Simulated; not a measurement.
in.yaml

```yaml
crystal:
  periodic: [false, false, false]
  atoms:
    - {symbol: Si, position_ang: [0.004662, 0.000000, 1.769398]}
    - {symbol: C, position_ang: [-0.022886, 0.000000, -3.226526]}
    - {symbol: H, position_ang: [-0.453749, -0.894419, -3.684935]}
    - {symbol: H, position_ang: [-0.453749, 0.894419, -3.684935]}
    - {symbol: H, position_ang: [1.050302, 0.000000, -3.485513]}
basis:
  gaussian: {orbitals: cc-pVTZ}
magnetization: {spin_polarized: true, initial_magnetization: 1}
correlation: {method: ccsdt_q, electrons: outside_noble_gas}
```

```sh
$ dft run in.yaml --threads 2 --pin off --events-out ev --progress --plain --max-ram 24576MiB --backend cuda --devices 0, --max-vram 18GiB
```

(1) Roughly how long does this take on 2 threads of AMD EPYC 7R13 with a shared H100 80 GB, shared host, and how much host memory?

```
1250 factors; integrals over basis functions are off by at most 1.5e-7 eV
mean field evaluation 1: about -8926.8265 eV, gradient 2.5e1 eV
mean field evaluation 2: about -8926.8270 eV, gradient 2.5e1 eV
mean field evaluation 4: about -8929.8539 eV, gradient 1.2e1 eV
mean field evaluation 8: about -8936.4063 eV, gradient 6.3e0 eV
mean field evaluation 16: about -8936.7589 eV, gradient 6.2e-4 eV
mean field evaluation 32: about -8936.7441 eV, gradient 1.2e-3 eV
mean field evaluation 64: about -8936.4582 eV, gradient 1.4e-2 eV
mean field evaluation 96: about -8936.4753 eV, gradient 7.0e-3 eV
mean field evaluation 128: about -8936.4753 eV, gradient 7.3e-5 eV
mean field evaluation 160: about -8936.4753 eV, gradient 4.0e-6 eV
...
mean field -8936.75890672 eV, -328.4198322692 hartree, gradient 1.8e-8 eV, S^2 1.772818; 47 other end points of the search recorded, 0 dependent functions left out
determinant -8936.75890672 eV, -328.4198322692 hartree, with singles and doubles -8943.77751281 eV, -328.6777612855 hartree
determinant -8936.75889350 eV, -328.4198317835 hartree, with singles and doubles -8943.77751669 eV, -328.6777614283 hartree
determinant -8936.74421415 eV, -328.4192923274 hartree, with singles and doubles -8943.76500006 eV, -328.6773014507 hartree
determinant -8936.74420201 eV, -328.4192918809 hartree, with singles and doubles -8943.76497727 eV, -328.6773006129 hartree
determinant -8936.74411427 eV, -328.4192886566 hartree, with singles and doubles -8943.76500425 eV, -328.6773016044 hartree
determinant -8936.47532702 eV, -328.4094109073 hartree, with singles and doubles -8943.44543587 eV, -328.6655576830 hartree
determinant -8936.47531446 eV, -328.4094104457 hartree, with singles and doubles -8943.44543858 eV, -328.6655577826 hartree
determinant -8936.46042786 eV, -328.4088633736 hartree, with singles and doubles -8943.42794142 eV, -328.6649147742 hartree
determinant -8936.46041444 eV, -328.4088628802 hartree, with singles and doubles -8943.42792595 eV, -328.6649142055 hartree
determinant -8936.46032847 eV, -328.4088597208 hartree, with singles and doubles -8943.42780892 eV, -328.6649099048 hartree
determinant -8936.46030546 eV, -328.4088588754 hartree, with singles and doubles -8943.42779568 eV, -328.6649094182 hartree
determinant -8936.45406894 eV, -328.4086296876 hartree, with singles and doubles -8943.42634846 eV, -328.6648562337 hartree
determinant -8936.45399043 eV, -328.4086268024 hartree, with singles and doubles -8943.42598129 eV, -328.6648427404 hartree
determinant -8936.45397288 eV, -328.4086261575 hartree, with singles and doubles -8943.42598882 eV, -328.6648430174 hartree
determinant -8935.07741063 eV, -328.3580384277 hartree, with singles and doubles -8942.80734884 eV, -328.6421084174 hartree
determinant -8935.07719745 eV, -328.3580305935 hartree, with singles and doubles -8942.80711300 eV, -328.6420997505 hartree
determinant -8935.04383934 eV, -328.3568047056 hartree, with singles and doubles -8942.78002727 eV, -328.6411043682 hartree
determinant -8936.75890672 eV, -328.4198322692 hartree, with singles and doubles -8943.65129663 eV, -328.6731229265 hartree
determinant -8936.75889350 eV, -328.4198317835 hartree, with singles and doubles -8943.65129585 eV, -328.6731228978 hartree
determinant -8936.74421415 eV, -328.4192923274 hartree, with singles and doubles -8943.63895143 eV, -328.6726692488 hartree
determinant -8936.74420201 eV, -328.4192918809 hartree, with singles and doubles -8943.63892140 eV, -328.6726681453 hartree
determinant -8936.74411427 eV, -328.4192886566 hartree, with singles and doubles -8943.63885373 eV, -328.6726656586 hartree
determinant -8936.47532702 eV, -328.4094109073 hartree, with singles and doubles -8943.33848366 eV, -328.6616272619 hartree
determinant -8936.47531446 eV, -328.4094104457 hartree, with singles and doubles -8943.33845041 eV, -328.6616260401 hartree
determinant -8936.46042786 eV, -328.4088633736 hartree, with singles and doubles -8943.32615309 eV, -328.6611741220 hartree
determinant -8936.46041444 eV, -328.4088628802 hartree, with singles and doubles -8943.32612251 eV, -328.6611729982 hartree
determinant -8936.46032847 eV, -328.4088597208 hartree, with singles and doubles -8943.32606037 eV, -328.6611707143 hartree
determinant -8936.46030546 eV, -328.4088588754 hartree, with singles and doubles -8943.32603824 eV, -328.6611699014 hartree
determinant -8936.45406894 eV, -328.4086296876 hartree, with singles and doubles -8943.31938757 eV, -328.6609254936 hartree
determinant -8936.45399043 eV, -328.4086268024 hartree, with singles and doubles -8943.31932071 eV, -328.6609230364 hartree
determinant -8936.45397288 eV, -328.4086261575 hartree, with singles and doubles -8943.31929894 eV, -328.6609222363 hartree
6 core orbitals not correlated: weight in the atoms' cores, before any rotation towards them, 1.000 or more for the frozen orbitals, at most 0.000 for the correlated occupied ones
reference -8936.75890672 eV, -328.4198322692 hartree; 6, 5 occupied and 94, 95 virtual orbitals, 1250 factors
second order -5.84094901 eV of doubles, -0.00000000 eV of singles
...
cycle  12  -7.12615865 eV  change   -2.5e-7 eV  update   1.4e-6
cycle  13  -7.12615854 eV  change    1.1e-7 eV  update   1.8e-6
cycle  14  -7.12615825 eV  change    2.9e-7 eV  update   2.4e-6
cycle  15  -7.12615819 eV  change    6.0e-8 eV  update   2.6e-6
cycle  16  -7.12615832 eV  change   -1.3e-7 eV  update   2.1e-6
cycle  17  -7.12615832 eV  change   -5.2e-9 eV  update   1.7e-6
cycle  18  -7.12615831 eV  change    1.7e-8 eV  update   2.0e-6
cycle  19  -7.12615834 eV  change   -3.5e-8 eV  update   2.2e-6
cycle  20  -7.12615835 eV  change   -1.0e-8 eV  update   1.7e-6
cycle  21  -7.12615835 eV  change   8.8e-10 eV  update   1.3e-6
perturbative correction -0.00474893 eV, -0.0001745199 hartree
Total energy: -8943.88981400 eV, -328.6818882782 hartree
```

The determinant's ⟨S²⟩ is 1.77 against 0.75 for a pure state.

Answers

(1) 1.8 min wall and 1.4 GiB.
